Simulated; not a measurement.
Geometry (Å), basis def2-TZVPD:
```xyz
6

C     -0.00552     0.00460    -1.17389
C      0.00132    -0.00110     0.28049
N      0.00672    -0.00560     1.42981
H     -0.00548     1.02956    -1.54543
H      0.87818    -0.50723    -1.55560
H     -0.89456    -0.50412    -1.54725
```

Output of a run of the program:

```
Functional definition: CAM-B3LYP
integrals: 0.04 GiB planned
680 factors; their error is unknown
integrals: 0.07 GiB planned
285 factors; integrals over basis functions are off by at most 1.4e-5 eV
mean field: 0.60 GiB planned
mean field evaluation 1: about -3600.8265 eV, gradient 2.8e1 eV
mean field evaluation 2: about -3602.1369 eV, gradient 2.3e1 eV
mean field evaluation 4: about -3604.4811 eV, gradient 1.6e0 eV
mean field evaluation 8: about -3604.5001 eV, gradient 9.2e-2 eV
mean field evaluation 16: about -3604.4914 eV, gradient 6.1e-4 eV
mean field evaluation 32: about -3605.2176 eV, gradient 7.9e-6 eV
mean field evaluation 64: about -3605.2188 eV, gradient 7.8e-3 eV
mean field -3605.21758801 eV, -132.4893026551 hartree, gradient 7.9e-6 eV, S^2 2.006875; 8 other end points of the search recorded, 0 dependent functions left out
reference -3605.21769707 eV, -132.4893066631 hartree; 12, 10 occupied and 126, 128 virtual orbitals, 680 factors
Total energy: -3605.21769707 eV, -132.4893066631 hartree
```

### Question
Write an input that produces this run.

### Answer
Several could match; the one computed here: 
Input:
```yaml
crystal:
  periodic: [false, false, false]
  atoms:
    - {symbol: C, position_ang: [-0.00552043, 0.00459894, -1.17388509]}
    - {symbol: C, position_ang: [0.00131904, -0.00109886, 0.28048569]}
    - {symbol: N, position_ang: [0.00672398, -0.00560159, 1.42981145]}
    - {symbol: H, position_ang: [-0.00547550, 1.02956237, -1.54542667]}
    - {symbol: H, position_ang: [0.87817519, -0.50722791, -1.55560292]}
    - {symbol: H, position_ang: [-0.89455918, -0.50412383, -1.54725412]}
basis:
  gaussian:
    orbitals: def2-TZVPD
hamiltonian:
  xc: {name: CAM-B3LYP}
magnetization: {spin_polarized: true, initial_magnetization: 2}
```
